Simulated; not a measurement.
Li3Bi (Fm-3m, No. 225; cell taken from a computed entry) was calculated with LDA (PAW).

Run with plane-wave cutoff 500 eV, 14×14×14 k mesh, Fermi–Dirac smearing 0.1 eV, scalar-relativistic PAW data made under PBE.

Computed at the level's own relaxed cell.

Task: Predict the equilibrium volume per atom, lattice constant a and band gap.

Result: 
* **equilibrium volume per atom**: 17.47 Å³/atom
* **lattice constant a**: 6.538 Å
* **band gap**: 0.46 eV (on the SCF k mesh)

Note: the relaxation could not lower the start's symmetry, so the cell can be a saddle point above a distorted one.

Spin–orbit coupling is not included; with these elements it can move the gap by several tenths of an eV or more.

The computed numbers hold no vibrational or temperature effects.

It cost around 29 core-seconds (rough) of CPU time.

The program is a first-principles code.
